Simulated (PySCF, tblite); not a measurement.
# C₂H₆O₂: deprotonation

Aim: compute the deprotonation of C₂H₆O₂ (`OCCO`).

Computed with tblite 0.8.0 and PySCF 2.14.0 and routines of our own; the level stands in each step. Atoms count from 0.

### 1 The starting structure

10 atoms, charge 0, multiplicity 1; geometry from: start built from the parent or by distance geometry.

### 2 Optimising the geometry with GFN2-xTB

Job settings and geometry (Å):

```
{"job": {"kind": "relax", "xc": "GFN2-xTB", "basis": "xTB"}, "charge": 0, "multiplicity": 1}
O      1.605100     0.490100    -0.371400
C      0.441900     0.591300     0.468100
C     -0.434700    -0.631300     0.271800
O     -0.867000    -0.640100    -1.119900
H      1.262900     0.100500    -1.190300
H     -0.083500     1.509000     0.236900
H      0.799800     0.636300     1.515900
H     -1.326600    -0.578000     0.914000
H      0.101400    -1.559400     0.460900
H     -1.481500     0.090900    -1.231100
```

The run is started by

```sh
> OMP_NUM_THREADS=1 python redox_run.py task.json out
```

The driver reads the jobs from task.json and runs them one after another.

What it wrote:

```text
step      E/eV     max force
  0    -420.38783    1.614
  1    -420.44989    0.399
  2    -420.45655    0.311
  3    -420.46120    0.201
  4    -420.46588    0.179
  5    -420.46783    0.131
  6    -420.46964    0.120
  7    -420.47099    0.122
  8    -420.47197    0.095
  9    -420.47261    0.070
 10    -420.47308    0.060
 11    -420.47343    0.065
 12    -420.47369    0.050
 13    -420.47388    0.035
 14    -420.47403    0.031
 15    -420.47413    0.030
 16    -420.47420    0.026
 17    -420.47427    0.024
 18    -420.47433    0.020
 19    -420.47436    0.014
 20    -420.47438    0.014
 21    -420.47440    0.014
 22    -420.47443    0.020
 23    -420.47446    0.019
 24    -420.47448    0.012
 25    -420.47449    0.009
```

Hardware: 1 thread of Arm Neoverse V1, shared host.

Step by step:

| step | energy from step 0 (eV) | largest force (eV/Å) |
| --- | --- | --- |
| 0 | 0.0000 | 1.6143 |
| 1 | -0.0621 | 0.3994 |
| 2 | -0.0687 | 0.3114 |
| 3 | -0.0734 | 0.2008 |
| 4 | -0.0781 | 0.1790 |
| 5 | -0.0800 | 0.1312 |
| 6 | -0.0818 | 0.1199 |
| 7 | -0.0832 | 0.1221 |
| 8 | -0.0841 | 0.0950 |
| 9 | -0.0848 | 0.0702 |
| 10 | -0.0852 | 0.0598 |
| 11 | -0.0856 | 0.0654 |
| 12 | -0.0859 | 0.0495 |
| 13 | -0.0861 | 0.0347 |
| 14 | -0.0862 | 0.0305 |
| 15 | -0.0863 | 0.0302 |
| 16 | -0.0864 | 0.0263 |
| 17 | -0.0864 | 0.0240 |
| 18 | -0.0865 | 0.0205 |
| 19 | -0.0865 | 0.0145 |
| 20 | -0.0865 | 0.0136 |
| 21 | -0.0866 | 0.0139 |
| 22 | -0.0866 | 0.0197 |
| 23 | -0.0866 | 0.0189 |
| 24 | -0.0867 | 0.0122 |
| 25 | -0.0867 | 0.0090 |

Distances of close pairs at the start and the end, largest changes first:

| bond | before (Å) | after (Å) | change (Å) |
| --- | --- | --- | --- |
| C2–O3 | 1.457 | 1.410 | -0.047 |
| O0–C1 | 1.438 | 1.404 | -0.034 |
| C1–H5 | 1.082 | 1.104 | +0.021 |
| C1–H6 | 1.108 | 1.092 | -0.016 |
| C1–C2 | 1.517 | 1.531 | +0.014 |
| C2–H8 | 1.088 | 1.092 | +0.004 |
| O3–H9 | 0.961 | 0.964 | +0.003 |
| C2–H7 | 1.100 | 1.098 | -0.003 |

The final coordinates are the input of the step that follows.

### 3 Vibrational analysis with GFN2-xTB

Job settings and geometry (Å):

```
{"job": {"kind": "ir", "xc": "GFN2-xTB", "basis": "xTB"}, "charge": 0, "multiplicity": 1}
O      1.592681     0.499363    -0.356198
C      0.458812     0.583125     0.467006
C     -0.467661    -0.618017     0.258241
O     -0.905416    -0.688341    -1.080716
H      1.307407     0.128162    -1.202554
H     -0.098106     1.511579     0.253443
H      0.811839     0.618699     1.499734
H     -1.315315    -0.565339     0.953387
H      0.083826    -1.543926     0.434886
H     -1.450302     0.084004    -1.272287
```

What it wrote:

```text
mode    cm-1     km/mol
  1     115.1      3.49
  2     306.4     27.52
  3     342.7    104.54
  4     402.1    200.68
  5     530.6     31.45
  6     884.2     16.42
  7     912.9     12.31
  8    1028.0     40.57
  9    1071.5     67.02
 10    1109.7     89.22
 11    1159.5      8.83
 12    1182.4     34.43
 13    1299.0      7.55
 14    1305.1     31.07
 15    1331.7     62.07
 16    1352.5     69.71
 17    1461.6      1.81
 18    1478.3      1.72
 19    2836.5     79.96
 20    2904.8     66.28
 21    2985.2     29.63
 22    2996.0     24.30
 23    3487.0     28.35
 24    3533.8      8.17
ZPE 215.427  H(298)-E 231.332  G(298)-E 143.525 kJ/mol  S 294.51 J/(mol K)
```

The strongest bands and the atoms that carry them (share of the mass-weighted mode):

| cm⁻¹ | km/mol | atoms |
| --- | --- | --- |
| 343 | 104.5 | H9 65 %, H4 20 % |
| 402 | 200.7 | H4 66 %, H9 19 % |
| 1072 | 67.0 | C2 27 %, O3 18 %, H6 14 %, O0 14 % |
| 1110 | 89.2 | C1 28 %, C2 22 %, O0 15 %, H8 13 % |
| 1332 | 62.1 | H8 30 %, H9 25 %, C2 13 % |
| 1352 | 69.7 | H6 21 %, H4 20 %, C1 17 %, H5 15 % |
| 2836 | 80.0 | H5 93 % |
| 2905 | 66.3 | H7 93 % |

### 4 Geometry optimisation at PBE0-D3(BJ)/ma-def2-SVP

The job, as its differences from that of step 3:

```diff
@@ -1,2 +1,2 @@
-{"job": {"kind": "ir", "xc": "GFN2-xTB", "basis": "xTB"}, "charge": 0, "multiplicity": 1}
+{"job": {"xc": "PBE0", "basis": "ma-def2-SVP", "d3": "d3bj", "grid": 1, "kind": "geom"}, "charge": 0, "multiplicity": 1}
 O      1.592681     0.499363    -0.356198
```

What it wrote:

```text
step   0  E = -229.84476015  max force = 0.012853
step   1  E = -229.84547875  max force = 0.002873
step   2  E = -229.84553443  max force = 0.000875
step   3  E = -229.84553642  max force = 0.000355
optimisation converged
```

Wall time 12 s (1 thread of Arm Neoverse V1, shared host).

Relaxation path:

| step | energy from step 0 (eV) | largest force component (eV/Å) |
| --- | --- | --- |
| 0 | 0.0000 | 0.6609 |
| 1 | -0.0196 | 0.1477 |
| 2 | -0.0211 | 0.0450 |
| 3 | -0.0211 | 0.0183 |

Close pairs (by a distance rule), those that changed most:

| bond | before (Å) | after (Å) | change (Å) |
| --- | --- | --- | --- |
| C1–C2 | 1.531 | 1.516 | -0.016 |
| C1–H6 | 1.092 | 1.102 | +0.010 |
| C2–H8 | 1.092 | 1.101 | +0.009 |
| C2–H7 | 1.098 | 1.106 | +0.009 |
| C1–H5 | 1.104 | 1.112 | +0.008 |
| O0–C1 | 1.404 | 1.400 | -0.004 |
| C2–O3 | 1.410 | 1.412 | +0.002 |
| O3–H9 | 0.964 | 0.963 | -0.002 |

The final coordinates are the input of the step that follows.

| at the end point | value |
| --- | --- |
| point group (found at 0.08 Å tolerance) | C1 |
| rotational constants (GHz, main isotopes) | 15.376, 5.608, 4.652 |
| dipole moment (D) | 2.57 |

### 5 Harmonic vibrations (C₂H₆O₂): PBE0-D3(BJ)/ma-def2-SVP

Job settings and geometry (Å):

```
{"job": {"xc": "PBE0", "basis": "ma-def2-SVP", "d3": "d3bj", "grid": 2, "kind": "hessian"}, "charge": 0, "multiplicity": 1}
O      1.622027     0.390321    -0.377805
C      0.521027     0.514334     0.477503
C     -0.500494    -0.579519     0.238411
O     -0.930249    -0.587918    -1.106890
H      1.278562     0.179056    -1.255428
H      0.033691     1.506258     0.358818
H      0.891358     0.461241     1.514067
H     -1.349101    -0.471946     0.939787
H     -0.039856    -1.563432     0.415706
H     -1.517530     0.160213    -1.256956
```

What it wrote:

```text
coarse grid: 8064 points
cycle   1  E = -229.6992195061  dE =  3.908e-01  |g| = 7.352e-01  |ddm| = 3.016e+00
cycle   2  E = -229.5719712670  dE =  1.272e-01  |g| = 1.106e+00  |ddm| = 2.096e+00
cycle   3  E = -229.8018975024  dE = -2.299e-01  |g| = 5.898e-02  |ddm| = 1.344e+00
cycle   4  E = -229.8025453927  dE = -6.479e-04  |g| = 1.758e-02  |ddm| = 7.990e-02
cycle   5  E = -229.8026150589  dE = -6.967e-05  |g| = 6.499e-03  |ddm| = 2.664e-02
cycle   6  E = -229.8026248318  dE = -9.773e-06  |g| = 5.579e-04  |ddm| = 7.002e-03
final grid: 77064 points
cycle   7  E = -229.8455541534  dE = -1.790e-05  |g| = 9.355e-03  |ddm| = 2.699e-02
cycle   8  E = -229.8455365952  dE =  1.756e-05  |g| = 1.346e-02  |ddm| = 1.839e-02
cycle   9  E = -229.8455716719  dE = -3.508e-05  |g| = 8.233e-04  |ddm| = 1.156e-02
cycle  10  E = -229.8455718252  dE = -1.533e-07  |g| = 1.215e-04  |ddm| = 8.932e-04
cycle  11  E = -229.8455718284  dE = -3.218e-09  |g| = 1.601e-05  |ddm| = 1.642e-04
cycle  12  E = -229.8455718285  dE = -4.212e-11  |g| = 9.784e-06  |ddm| = 3.572e-05
converged SCF energy = -229.8455718285

mode    cm-1
  1     164.2
  2     313.7
  3     332.3
  4     461.5
  5     550.9
  6     883.4
  7     902.7
  8    1054.4
  9    1104.0
 10    1150.0
 11    1205.0
 12    1229.2
 13    1358.6
 14    1365.1
 15    1388.5
 16    1432.2
 17    1470.9
 18    1481.3
 19    2981.7
 20    3041.5
 21    3112.5
 22    3135.0
 23    3840.4
 24    3884.2
ZPE 226.352  H(298)-E 241.799  G(298)-E 155.023 kJ/mol  S 291.05 J/(mol K)
```

Wall time 4.3 min (1 thread of Arm Neoverse V1, shared host); peak memory 1.5 GiB.

Zero-point energy 226.35 kJ/mol (xTB gave 215.43).

### 6 Single point (C₂H₆O₂): wB97X-D3(BJ)/ma-def2-TZVP

Geometry: PBE0-D3(BJ)/ma-def2-SVP.

The job, as its differences from that of step 5:

```diff
@@ -1,2 +1,2 @@
-{"job": {"xc": "PBE0", "basis": "ma-def2-SVP", "d3": "d3bj", "grid": 2, "kind": "hessian"}, "charge": 0, "multiplicity": 1}
+{"job": {"kind": "sp", "xc": "wB97X", "basis": "ma-def2-TZVP", "d3": "d3bj", "grid": 2}, "charge": 0, "multiplicity": 1}
 O      1.622027     0.390321    -0.377805
```

What it wrote:

```text
coarse grid: 8064 points
cycle   1  E = -230.3073411100  dE =  4.957e-01  |g| = 8.006e-01  |ddm| = 2.044e+00
cycle   2  E = -230.3017336442  dE =  5.607e-03  |g| = 8.727e-01  |ddm| = 1.244e+00
cycle   3  E = -230.4248376773  dE = -1.231e-01  |g| = 4.187e-02  |ddm| = 5.860e-01
cycle   4  E = -230.4252246159  dE = -3.869e-04  |g| = 9.979e-03  |ddm| = 4.613e-02
cycle   5  E = -230.4252567930  dE = -3.218e-05  |g| = 1.998e-03  |ddm| = 1.929e-02
cycle   6  E = -230.4252581548  dE = -1.362e-06  |g| = 8.761e-04  |ddm| = 4.694e-03
final grid: 77064 points
cycle   7  E = -230.4231491827  dE = -4.411e-05  |g| = 5.127e-03  |ddm| = 2.703e-02
cycle   8  E = -230.4231490533  dE =  1.294e-07  |g| = 5.216e-03  |ddm| = 5.211e-03
cycle   9  E = -230.4231533411  dE = -4.288e-06  |g| = 3.187e-04  |ddm| = 2.932e-03
cycle  10  E = -230.4231533639  dE = -2.286e-08  |g| = 1.195e-04  |ddm| = 4.740e-04
cycle  11  E = -230.4231533676  dE = -3.622e-09  |g| = 2.543e-05  |ddm| = 1.784e-04
converged SCF energy = -230.4231533676
```

Run time: 7.4 s. Hardware: 1 thread of Arm Neoverse V1, shared host; peak memory 0.6 GiB.

### 7 Geometry optimisation with GFN2-xTB

This step treats C2H5O2−.

Job settings and geometry (Å):

```
{"job": {"kind": "relax", "xc": "GFN2-xTB", "basis": "xTB"}, "charge": -1, "multiplicity": 1}
O      1.638300     0.384200    -0.383100
C      0.510300     0.523000     0.454500
C     -0.483000    -0.587100     0.241600
O     -0.932700    -0.573300    -1.127500
H      0.030500     1.502400     0.370200
H      0.880400     0.459500     1.505300
H     -1.348700    -0.466100     0.928800
H     -0.028400    -1.554400     0.420700
H     -1.508500     0.153400    -1.258200
```

What it wrote:

```text
step      E/eV     max force
  0    -410.49173    4.087
  1    -410.77146    1.605
  2    -410.82830    1.480
  3    -410.86237    0.706
  4    -410.90141    0.502
  5    -410.91748    0.578
  6    -410.94675    0.606
  7    -410.96859    0.481
  8    -410.98859    0.407
  9    -411.00166    0.385
 10    -411.01535    0.426
 11    -411.02542    0.419
 12    -411.03876    0.339
 13    -411.04714    0.345
 14    -411.05863    0.345
 15    -411.06726    0.351
 16    -411.07888    0.332
 17    -411.09080    0.670
 18    -411.10955    0.504
 19    -411.12210    0.769
 20    -411.14557    0.505
 21    -411.15878    0.313
 22    -411.17186    0.299
 23    -411.17718    0.498
 24    -411.18568    0.266
 25    -411.19069    0.230
 26    -411.19450    0.257
 27    -411.20301    0.366
 28    -411.21395    0.485
 29    -411.22639    0.389
 30    -411.23855    0.388
 31    -411.25059    0.377
 32    -411.24622    1.268
 33    -411.27325    0.603
 34    -411.28242    0.294
 35    -411.29237    0.277
 36    -411.29668    0.223
 37    -411.30699    0.313
 38    -411.32015    0.493
 39    -411.33763    0.544
 40    -411.35466    0.660
 41    -411.37076    0.684
 42    -411.40621    0.638
 43    -411.45518    0.641
 44    -411.49877    0.478
 45    -411.51967    0.661
 46    -411.54040    0.569
 47    -411.57158    0.520
 48    -411.60166    0.575
 49    -411.61735    0.502
 50    -411.63358    0.420
 51    -411.64695    0.338
 52    -411.65644    0.339
 53    -411.66561    0.183
 54    -411.66984    0.133
 55    -411.67242    0.137
 56    -411.67377    0.102
 57    -411.67464    0.071
 58    -411.67493    0.039
 59    -411.67504    0.032
 60    -411.67517    0.025
 61    -411.67529    0.037
 62    -411.67537    0.024
 63    -411.67540    0.019
 64    -411.67541    0.016
 65    -411.67542    0.013
 66    -411.67544    0.014
 67    -411.67546    0.017
 68    -411.67549    0.020
 69    -411.67552    0.018
 70    -411.67555    0.014
 71    -411.67556    0.011
 72    -411.67557    0.006
```

Step by step: (not every step is listed)

| step | energy from step 0 (eV) | largest force (eV/Å) |
| --- | --- | --- |
| 0 | 0.0000 | 4.0867 |
| 1 | -0.2797 | 1.6045 |
| 2 | -0.3366 | 1.4795 |
| 3 | -0.3706 | 0.7060 |
| 4 | -0.4097 | 0.5024 |
| 5 | -0.4257 | 0.5781 |
| 6 | -0.4550 | 0.6060 |
| 7 | -0.4769 | 0.4812 |
| 8 | -0.4969 | 0.4074 |
| 13 | -0.5554 | 0.3453 |
| 18 | -0.6178 | 0.5042 |
| 23 | -0.6855 | 0.4977 |
| 28 | -0.7222 | 0.4847 |
| 33 | -0.7815 | 0.6033 |
| 38 | -0.8284 | 0.4927 |
| 43 | -0.9634 | 0.6408 |
| 48 | -1.1099 | 0.5746 |
| 53 | -1.1739 | 0.1830 |
| 58 | -1.1832 | 0.0393 |
| 63 | -1.1837 | 0.0186 |
| 67 | -1.1837 | 0.0172 |
| 68 | -1.1838 | 0.0200 |
| 69 | -1.1838 | 0.0181 |
| 70 | -1.1838 | 0.0144 |
| 71 | -1.1838 | 0.0109 |
| 72 | -1.1838 | 0.0064 |

Distances of close pairs at the start and the end, largest changes first:

| bond | before (Å) | after (Å) | change (Å) |
| --- | --- | --- | --- |
| O0–H8 | 3.274 | 1.241 | -2.033 |
| O3–H8 | 0.936 | 1.243 | +0.306 |
| C1–C2 | 1.505 | 1.590 | +0.085 |
| C2–O3 | 1.441 | 1.357 | -0.085 |
| O0–C1 | 1.412 | 1.357 | -0.055 |
| C2–H7 | 1.084 | 1.114 | +0.030 |
| C1–H4 | 1.094 | 1.114 | +0.020 |
| C1–H5 | 1.116 | 1.114 | -0.002 |

The next job starts from the end point, and lists it.

### 8 Vibrational analysis with GFN2-xTB

Job settings and geometry (Å):

```
{"job": {"kind": "ir", "xc": "GFN2-xTB", "basis": "xTB"}, "charge": -1, "multiplicity": 1}
O      0.733981     0.880209    -0.850520
C      0.412954     0.528208     0.419633
C     -0.707965    -0.593536     0.301466
O     -0.924004    -0.778114    -1.025020
H      0.018668     1.384935     1.011885
H      1.284829     0.124316     0.982669
H     -1.623925    -0.259660     0.839756
H     -0.358939    -1.521679     0.808456
H     -0.077601     0.076859    -1.336044
```

What it wrote:

```text
mode    cm-1     km/mol
  1     117.6      0.00
  2     393.1   1978.49
  3     670.4      0.92
  4     728.1      3.18
  5     856.6      0.81
  6     857.5      5.89
  7    1106.8    105.26
  8    1121.7      0.02
  9    1131.0    297.36
 10    1207.1      1.86
 11    1208.3     94.51
 12    1227.4     22.98
 13    1307.9      2.74
 14    1377.8    640.43
 15    1525.1     30.68
 16    1529.4     71.06
 17    1712.9     57.87
 18    2598.5      0.01
 19    2637.9    648.76
 20    2710.9     72.83
 21    2731.2    357.08
ZPE 172.005  H(298)-E 185.907  G(298)-E 103.569 kJ/mol  S 276.16 J/(mol K)
```

The strongest bands and the atoms that carry them (share of the mass-weighted mode):

| cm⁻¹ | km/mol | atoms |
| --- | --- | --- |
| 393 | 1978.5 | H8 73 % |
| 1107 | 105.3 | H8 92 % |
| 1131 | 297.4 | C2 27 %, C1 27 %, O3 21 %, O0 21 % |
| 1208 | 94.5 | O0 15 %, H5 15 %, O3 15 %, H7 14 % |
| 1378 | 640.4 | C1 17 %, C2 17 %, H8 13 %, H6 12 % |
| 2638 | 648.8 | H5 23 %, H7 23 %, H4 23 %, H6 23 % |
| 2711 | 72.8 | H6 24 %, H7 24 %, H4 24 %, H5 24 % |
| 2731 | 357.1 | H4 25 %, H5 24 %, H6 24 %, H7 24 % |

### 9 Geometry optimisation at PBE0-D3(BJ)/ma-def2-SVP

This step treats C₂H₅O₂−.

The job, as its differences from that of step 8:

```diff
@@ -1,2 +1,2 @@
-{"job": {"kind": "ir", "xc": "GFN2-xTB", "basis": "xTB"}, "charge": -1, "multiplicity": 1}
+{"job": {"xc": "PBE0", "basis": "ma-def2-SVP", "d3": "d3bj", "grid": 1, "kind": "geom"}, "charge": -1, "multiplicity": 1}
 O      0.733981     0.880209    -0.850520
```

What it wrote:

```text
step   0  E = -229.25169738  max force = 0.014139
step   1  E = -229.25265490  max force = 0.004641
step   2  E = -229.25178934  max force = 0.012652
step   3  E = -229.25258001  max force = 0.007662
step   4  E = -229.25277205  max force = 0.002797
step   5  E = -229.25272808  max force = 0.004353
step   6  E = -229.25281098  max force = 0.001268
step   7  E = -229.25282074  max force = 0.001070
step   8  E = -229.25283292  max force = 0.001989
step   9  E = -229.25287361  max force = 0.001242
step  10  E = -229.25296023  max force = 0.002298
step  11  E = -229.25306614  max force = 0.004615
step  12  E = -229.25317362  max force = 0.006872
step  13  E = -229.25344528  max force = 0.004810
step  14  E = -229.25400829  max force = 0.002989
step  15  E = -229.25428223  max force = 0.004537
step  16  E = -229.25419141  max force = 0.009169
step  17  E = -229.25438838  max force = 0.001379
step  18  E = -229.25441405  max force = 0.001073
step  19  E = -229.25444134  max force = 0.001033
step  20  E = -229.25445090  max force = 0.000786
step  21  E = -229.25445406  max force = 0.000211
optimisation converged
```

It took 51 s on 1 thread of Arm Neoverse V1, shared host.

Along the way: (the energy doesn't fall at every step)

| step | energy from step 0 (eV) | largest force component (eV/Å) |
| --- | --- | --- |
| 0 | 0.0000 | 0.7271 |
| 1 | -0.0261 | 0.2386 |
| 2 | -0.0025 | 0.6506 |
| 3 | -0.0240 | 0.3940 |
| 4 | -0.0292 | 0.1438 |
| 5 | -0.0280 | 0.2238 |
| 6 | -0.0303 | 0.0652 |
| 7 | -0.0306 | 0.0550 |
| 8 | -0.0309 | 0.1023 |
| 9 | -0.0320 | 0.0639 |
| 10 | -0.0344 | 0.1182 |
| 11 | -0.0372 | 0.2373 |
| 12 | -0.0402 | 0.3534 |
| 13 | -0.0476 | 0.2473 |
| 14 | -0.0629 | 0.1537 |
| 15 | -0.0703 | 0.2333 |
| 16 | -0.0679 | 0.4715 |
| 17 | -0.0732 | 0.0709 |
| 18 | -0.0739 | 0.0552 |
| 19 | -0.0747 | 0.0531 |
| 20 | -0.0749 | 0.0404 |
| 21 | -0.0750 | 0.0109 |

Distances of close pairs at the start and the end, largest changes first:

| bond | before (Å) | after (Å) | change (Å) |
| --- | --- | --- | --- |
| O0–H8 | 1.241 | 1.575 | +0.334 |
| O3–H8 | 1.243 | 1.033 | -0.210 |
| C2–O3 | 1.357 | 1.394 | +0.038 |
| C1–C2 | 1.590 | 1.566 | -0.024 |
| C1–H4 | 1.114 | 1.134 | +0.021 |
| C1–H5 | 1.114 | 1.127 | +0.014 |
| O0–C1 | 1.357 | 1.346 | -0.010 |
| C2–H7 | 1.114 | 1.117 | +0.003 |

The end geometry stands in the next job.

| at the end point | value |
| --- | --- |
| point group (found at 0.08 Å tolerance) | C1 |
| rotational constants (GHz, main isotopes) | 14.920, 7.128, 5.254 |

### 10 Harmonic vibrations (C2H5O2−, [O-]CCO, multiplicity 1): PBE0-D3(BJ)/ma-def2-SVP

Job settings and geometry (Å):

```
{"job": {"xc": "PBE0", "basis": "ma-def2-SVP", "d3": "d3bj", "grid": 2, "kind": "hessian"}, "charge": -1, "multiplicity": 1}
O      1.301717    -0.069944    -0.627222
C      0.605158     0.146603     0.504064
C     -0.894940    -0.202879     0.222658
O     -1.082695     0.047252    -1.135911
H      0.635398     1.224316     0.856942
H      0.938458    -0.452136     1.399193
H     -1.591181     0.397824     0.845435
H     -1.084963    -1.278036     0.457483
H     -0.079044     0.022636    -1.378814
```

What it wrote:

```text
coarse grid: 7448 points
cycle   1  E = -229.0126759164  dE =  3.900e-01  |g| = 9.529e-01  |ddm| = 2.904e+00
cycle   2  E = -226.0604219962  dE =  2.952e+00  |g| = 3.070e+00  |ddm| = 9.592e+01
cycle   3  E = -229.1534564827  dE = -3.093e+00  |g| = 5.101e-01  |ddm| = 9.571e+01
cycle   4  E = -229.1989788996  dE = -4.552e-02  |g| = 2.522e-01  |ddm| = 9.256e-01
cycle   5  E = -229.2105799128  dE = -1.160e-02  |g| = 4.296e-02  |ddm| = 3.302e-01
cycle   6  E = -229.2109485337  dE = -3.686e-04  |g| = 1.338e-02  |ddm| = 8.660e-02
cycle   7  E = -229.2109809085  dE = -3.237e-05  |g| = 4.451e-03  |ddm| = 2.081e-02
cycle   8  E = -229.2109859985  dE = -5.090e-06  |g| = 5.466e-04  |ddm| = 7.412e-03
final grid: 71696 points
cycle   9  E = -229.2544200270  dE = -1.216e-05  |g| = 1.063e-02  |ddm| = 2.767e-02
cycle  10  E = -229.2543857336  dE =  3.429e-05  |g| = 1.712e-02  |ddm| = 2.527e-02
cycle  11  E = -229.2544413647  dE = -5.563e-05  |g| = 1.231e-03  |ddm| = 1.755e-02
cycle  12  E = -229.2544416945  dE = -3.298e-07  |g| = 2.392e-04  |ddm| = 1.844e-03
cycle  13  E = -229.2544417034  dE = -8.921e-09  |g| = 1.067e-04  |ddm| = 3.349e-04
cycle  14  E = -229.2544417059  dE = -2.451e-09  |g| = 1.700e-05  |ddm| = 1.307e-04
cycle  15  E = -229.2544417059  dE = -6.844e-11  |g| = 1.585e-06  |ddm| = 3.618e-05
converged SCF energy = -229.2544417059

mode    cm-1
  1     165.9
  2     369.5
  3     638.8
  4     857.4
  5     885.1
  6    1013.9
  7    1121.8
  8    1150.4
  9    1176.4
 10    1199.5
 11    1229.9
 12    1290.4
 13    1348.6
 14    1459.5
 15    1481.1
 16    1541.6
 17    2681.6
 18    2718.2
 19    2791.0
 20    2904.9
 21    2984.7
ZPE 185.482  H(298)-E 199.024  G(298)-E 115.693 kJ/mol  S 279.49 J/(mol K)
```

Run time: 3.1 min. Hardware: 1 thread of Arm Neoverse V1, shared host; peak memory 1.4 GiB.

Zero-point energy 185.48 kJ/mol (xTB gave 172.00).

(Part 1 of 2 ends here.)
